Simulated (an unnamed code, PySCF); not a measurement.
Process, species as SMILES: COC → [CH3] (CH3) + C[O] (the C-O bond at the site shown breaks; other sites are not compared here)
Geometries: B3LYP-D3(BJ)/def2-TZVP minima from the unnamed code.
Geometry of the first species:
SMILES: COC
```xyz
9

C      0.0048     1.1709    -0.2006
O      0.0068     0.0028     0.5882
C     -0.0092    -1.1727    -0.1892
H      0.0177     2.0231     0.4773
H      0.8882     1.2176    -0.8515
H     -0.8928     1.2283    -0.8310
H     -0.0065    -2.0184     0.4970
H     -0.9074    -1.2256    -0.8191
H      0.8735    -1.2363    -0.8396
```
Charge 0, spin multiplicity 1.

Quantity: bond dissociation energy (enthalpy at 298 K, with B3LYP-D3(BJ) rigid-rotor harmonic-oscillator terms from PySCF), in kcal/mol. Cores are frozen in the correlated levels unless marked. Open shells are spin-unrestricted. No spin-orbit coupling. No relativistic terms. Basis-set limits of correlation are two-point, X^-3; Hartree-Fock from the larger set. [CCSD(T)-MP2]/basis is that difference in the basis named.

From measured enthalpies of formation at 298 K: 83.1 kcal/mol (COC -44.0, ATcT 1.112; [CH3] (CH3) 35.0, ATcT 1.112; C[O] 4.1, G2/97 table). It holds spin-orbit effects, which the calculations lack, and core correlation, which the frozen-core levels lack. This is an older compilation, not checked against later work.

```csv
level,program,bond dissociation energy (kcal/mol),error against measurement
HF/aug-cc-pVDZ,unnamed code,44.8,-38.3
RI-HF/aug-cc-pVQZ,unnamed code,45.1,-38.0
TPSSh-D4/def2-TZVPD,PySCF + dftd4,76.2,-6.9
HSE06-D4/def2-TZVPD,unnamed code + dftd4,79.4,-3.7
LC-wPBE-D4/def2-TZVPD,unnamed code + dftd4,80.3,-2.8
CCSD(T)/cc-pVTZ,unnamed code,81.7,-1.4
"RI-MP2/CBS(aug-cc-pVTZ,aug-cc-pVQZ)+[CCSD(T)-MP2]/aug-cc-pVTZ",unnamed code,84.1,1.0
```
